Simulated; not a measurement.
We consider Al₂CdS₄ (I-4, No. 82), described by r²SCAN-D4 (plane waves, PAW).

Numerical settings: plane-wave cutoff 560 eV, 10×10×10 k mesh, Fermi–Dirac smearing 0.01 eV, scalar-relativistic PAW data made under PBE.

Computed at the level's own relaxed cell.

Q: Predict the equilibrium volume per atom, lattice parameter c, band gap and equilibrium lattice constant a.

A: 
- equilibrium volume per atom = 22.37 Å³/atom
- lattice parameter c = 10.117 Å
- band gap = 3.43 eV
- equilibrium lattice constant a = 5.564 Å

Note: the bulk modulus comes from volumes at which shape and atoms were relaxed.

Spin–orbit coupling is not included.

The computed numbers hold no vibrational or temperature effects.

It cost roughly 19 core-minutes of CPU time.
